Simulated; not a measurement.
Reaction: C2H7N (SMILES C(N)C) → C2H6N (SMILES [CH2]CN, doublet) + H (doublet) (the C-H bond breaks)
Each species at its own B3LYP-D3(BJ)/def2-TZVP minimum, one conformer.

Quantity: bond dissociation energy (enthalpy at 298 K, B3LYP-D3(BJ) rigid-rotor harmonic-oscillator terms), in kcal/mol. UHF or UKS for unpaired electrons; spin-orbit terms are left out. CBS(X,Y): correlation extrapolated as X^-3, Hartree-Fock from the larger set. A bracket is a step between two methods taken in the basis named. The functionals are non-relativistic, so their misses hold any scalar relativity. 'core' is core correlation in cc-pwCVTZ, 'X2C' scalar relativity in cc-pVTZ-DK, both at CCSD(T). Where a partner has so few electrons that a lower coupled-cluster level is exact, that level stands in.

CCSD(T)/CBS(cc-pVTZ,cc-pVQZ) + [CCSDT(Q) - CCSD(T)]/cc-pVDZ + core + X2C gives 102.1 kcal/mol.

**Question.** How far off this value is PBE/def2-TZVPD, in which direction, and which of these levels come nearer: r2SCAN/def2-TZVPD, B3LYP/def2-TZVPD, CCSD(T)/CBS(cc-pVTZ,cc-pVQZ) + core + X2C?

**Answer.** PBE gives 96.9 kcal/mol, 5.2 kcal/mol below it. Differences of the others: r2SCAN/def2-TZVPD -6.3; B3LYP/def2-TZVPD -3.2; CCSD(T)/CBS(cc-pVTZ,cc-pVQZ) + core + X2C 0.1 kcal/mol. Nearer than PBE: B3LYP/def2-TZVPD, CCSD(T)/CBS(cc-pVTZ,cc-pVQZ) + core + X2C.
